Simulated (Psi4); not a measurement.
# SiHCl (SMILES [SiH]Cl): HF/STO-3G

What is the vertical singlet–triplet gap of SiHCl at HF/STO-3G? Input form: a Python script.

The results are computed with Psi4 1.11.

2 further runs of the same task are left out: 2 that didn't finish.

**1. The system as given**

SiHCl: 3 atoms, total charge 0, spin state singlet. As SMILES, `[SiH]Cl`. Geometry: relaxed at PBE0-D4/def2-TZVP.

Bond lengths: Si1–Cl2 2.077 Å, Si1–H3 1.529 Å. Angles: Cl2–Si1–H3 94.7°.

**2. A single-point energy at HF/STO-3G**

job.py

```python
import psi4

psi4.set_memory(2200000000)
psi4.set_num_threads(1)
psi4.core.set_output_file('run.log', False)

m = psi4.geometry("""
0 1
Si
Cl 1 2.077189
H 1 1.52916 2 94.70332
units angstrom
symmetry c1
no_reorient
no_com
""")

psi4.set_options({
    'reference': 'rhf',
    'puream': True,
    'e_convergence': 1e-09,
    'd_convergence': 1e-08,
    'scf_type': 'pk',
})

result = psi4.energy('hf/STO-3G', molecule=m)
print(f'hf/STO-3G energy: {result:.10f} Eh')
```

Launch:

```
python job.py
```

run.log:

```text
[...]
  Running in c1 symmetry.
[...]
  Nuclear repulsion =   68.835528784326954
[...]
  Multiplicity = 1
[...]
  Nalpha       = 16
  Nbeta        = 16
[...]
    Number of basis functions: 19
[...]
   @RHF iter   1:  -740.73681348911214   -1.13471e+00   6.61984e-03 DIIS/ADIIS
[...]
   @RHF iter   9:  -740.75638867612804    5.68434e-13   1.92179e-09 DIIS
[...]
    Orbital Energies [Eh]
    ---------------------
    Doubly Occupied:
       1A   -103.602402     2A    -67.993656     3A    -10.299019
       4A     -7.742243     5A     -7.738078     6A     -7.737296
       7A     -5.986749     8A     -4.003564     9A     -4.003358
      10A     -4.001213    11A     -0.985979    12A     -0.611660
      13A     -0.425605    14A     -0.380048    15A     -0.374107
      16A     -0.268552
[...]
  @RHF Final Energy:  -740.75638867612804
   => Energetics <=
    Nuclear Repulsion Energy =             68.8355287843269537
    One-Electron Energy =               -1166.8767747452648109
    Two-Electron Energy =                 357.2848572848099025
    Total Energy =                       -740.7563886761279264
[...]
 Multipole Moments:
 ------------------------------------------------------------------------------------
     Multipole            Electronic (a.u.)      Nuclear  (a.u.)        Total (a.u.)
 ------------------------------------------------------------------------------------
 L = 1.  Multiply by 2.5417464519 to convert [e a0] to [Debye]
 Dipole X            :          1.3795722           -1.4276608           -0.0480886
 Dipole Y            :         -0.9020078            2.0687757            1.1667678
 Dipole Z            :         -0.0000000            0.0000000           -0.0000000
 Magnitude           :                                                    1.1677584
[...]
```

On the terminal:

```text
hf/STO-3G energy: -740.7563886761 Eh
```

Run time: 4.5 s. Hardware: 1 thread of Intel Xeon at 2.50GHz (Skylake/Cascade Lake), shared host; peak memory 0.18 GiB.

**3. The triplet: energy and forces at UHF/STO-3G**

run.py

```python
import psi4

psi4.set_memory('2200 MB')
psi4.set_num_threads(1)
psi4.set_output_file('clhsi.out', False)

mol = psi4.geometry("""
0 3
Si
Cl 1 2.077189
H 1 1.52916 2 94.70332
symmetry c1
""")

psi4.set_options(dict(reference='uhf', puream=True, e_convergence=1e-09, d_convergence=1e-08, scf_type='pk', maxiter=100))

energy_value = psi4.gradient("scf/STO-3G")
print('gradient / Eh bohr^-1')
print(energy_value.np.round(6))
```

Launch:

```
python run.py
```

clhsi.out:

```text
[...]
  Running in c1 symmetry.
[...]
  Nuclear repulsion =   68.835528784326954
[...]
  Multiplicity = 3
[...]
  Nalpha       = 17
  Nbeta        = 15
[...]
    Number of basis functions: 19
[...]
   @UHF iter   1:  -740.68101214720662   -1.07891e+00   6.01547e-03 ADIIS/DIIS
[...]
   @UHF iter  12:  -740.69866638200870   -2.27374e-13   7.79277e-09 DIIS
[...]
   @S^2 Observed:                2.002938784E+00
[...]
    Orbital Energies [Eh]
    ---------------------
    Alpha Occupied:
       1A   -103.594248     2A    -67.948221     3A    -10.289576
       4A     -7.733448     5A     -7.728653     6A     -7.728186
       7A     -5.957735     8A     -3.994430     9A     -3.980797
      10A     -3.971231    11A     -0.975331    12A     -0.657120
      13A     -0.440422    14A     -0.391330    15A     -0.379716
      16A     -0.327137    17A     -0.217218
    Alpha Virtual:
      18A      0.351634    19A      0.485239
    Beta Occupied:
[...]
  @UHF Final Energy:  -740.69866638200870
   => Energetics <=
    Nuclear Repulsion Energy =             68.8355287843269537
    One-Electron Energy =               -1167.4028010413990160
    Two-Electron Energy =                 357.8686058750633379
    Total Energy =                       -740.6986663820086960
  UHF NO Occupations:
  HONO-2 :   15  A 1.9988635
  HONO-1 :   16  A 1.0000000
[...]
 Multipole Moments:
 ------------------------------------------------------------------------------------
     Multipole            Electronic (a.u.)      Nuclear  (a.u.)        Total (a.u.)
 ------------------------------------------------------------------------------------
 L = 1.  Multiply by 2.5417464519 to convert [e a0] to [Debye]
 Dipole X            :          1.7874512           -1.4276608            0.3597905
 Dipole Y            :         -0.5419603            2.0687757            1.5268153
 Dipole Z            :         -0.0000000            0.0000000           -0.0000000
 Magnitude           :                                                    1.5686345
[...]
  -Total Gradient:
     Atom            X                  Y                   Z
    ------   -----------------  -----------------  -----------------
       1        0.060769650134     0.000336022496    -0.000000000000
       2       -0.015678470288     0.017323550633     0.000000000000
       3       -0.045091179846    -0.017659573123     0.000000000000
[...]
```

Standard output:

```text
gradient / Eh bohr^-1
[[ 0.06077   0.000336 -0.      ]
 [-0.015678  0.017324  0.      ]
 [-0.045091 -0.01766   0.      ]]
```

Run time: 4.5 s. Hardware: 1 thread of Intel Xeon at 2.50GHz (Skylake/Cascade Lake), shared host; peak memory 0.18 GiB.

**4. Outcome**

Level: HF/STO-3G.

| quantity | value |
| --- | --- |
| singlet: total energy | -740.75639 Eh |
| singlet: dipole moment | 2.97 D |
| singlet: HOMO energy | -7.31 eV |
| singlet: LUMO energy | 4.76 eV |
| singlet: HOMO–LUMO gap | 12.07 eV |
| triplet: total energy | -740.69867 Eh |
| triplet: dipole moment | 3.99 D |
| triplet: HOMO energy (highest over α and β) | -5.91 eV |
| triplet: LUMO energy (lowest over α and β) | 3.10 eV |
| triplet: ⟨S²⟩ | 2.003 |
| triplet: largest force on an atom | 3.125 eV/Å |
| vertical energy of the triplet above the singlet | 1.571 eV |

**Reading.** At this shape the triplet lies 1.57 eV (152 kJ/mol) above the singlet. In a minimal basis such a difference can be off by several eV, whatever the method.
